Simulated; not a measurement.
This script for an active-space calculation of CH4AlN, SMILES N=[CH][AlH2] with the program, Python API holds a mistake.

`cas_ch4aln.py`:
```python
"""Active-space calculation on CH4AlN."""

import dft as az


def main() -> None:
    molecule = (
        az.Crystal.molecule()
        .atom("N", [-1.4199, -0.7004, -0.0089])
        .atom("C", [-0.4008, -0.1878, -0.5444])
        .atom("Al", [1.0183, 0.4724, 0.5998])
        .atom("H", [-2.1594, -0.9911, -0.6208])
        .atom("H", [-0.2805, -0.1526, -1.6401])
        .atom("H", [0.8898, 0.4318, 2.2002])
        .atom("H", [2.4137, 1.0598, -0.0315])
    )

    job = molecule.calculation().basis(gaussian="def2-SVP").correlation(active_electrons=6, active_orbitals=6)
    for method in [None]:
        data = (job if method is None else job.correlation(method)).run(threads=1, pin="off").report()
        space = data["configurations"]
        state = space["states"][0]
        print(method or "casscf", f"total {data['free_energy_ev'] / 27.211386246:.6f} Ha, active-space state {state['energy']['hartree']:.6f} Ha, mean field {data['reference_energy_ev'] / 27.211386246:.6f} Ha")
        print("  determinants", state["n_determinants"], " natural occupations", [round(n, 3) for n in space["natural_occupations"]])
    print("effectively unpaired electrons, sum of min(n, 2 - n):", round(sum(min(n, 2 - n) for n in space["natural_occupations"]), 3))


if __name__ == "__main__":
    main()
```

```console
$ python cas_ch4aln.py
Traceback (most recent call last):
  File "cas_ch4aln.py", line 29, in <module>
    main()
    ~~~~^^
  File "cas_ch4aln.py", line 20, in main
    data = (job if method is None else job.correlation(method)).run(threads=1, pin="off").report()
TypeError: 'dict' object is not callable
```

Find the fault and give the corrected script.

The fault: report is a dict, not a method. The change:

```diff
--- before
+++ after
@@ -19,3 +19,3 @@
     for method in [None]:
-        data = (job if method is None else job.correlation(method)).run(threads=1, pin="off").report()
+        data = (job if method is None else job.correlation(method)).run(threads=1, pin="off").report
         space = data["configurations"]
```

The mended script runs so:

```console
$ python cas_ch4aln.py
casscf total -336.451042 Ha, active-space state -336.451042 Ha, mean field -336.362376 Ha
  determinants 400  natural occupations [1.982, 1.979, 1.932, 0.068, 0.021, 0.018]
effectively unpaired electrons, sum of min(n, 2 - n): 0.213
```

Notes:
- Total energies depend on the basis set; only differences at equal settings carry meaning.
- The geometry is a force-field or estimated start, not a minimum of this method, and the basis set is short of its limit. The active space starts as a window about the frontier orbitals and is then optimised, not chosen by chemistry.
- The whole script took 4.4 s on 1 thread of Arm Neoverse V1 (shared host), peak memory 0.17 GiB.
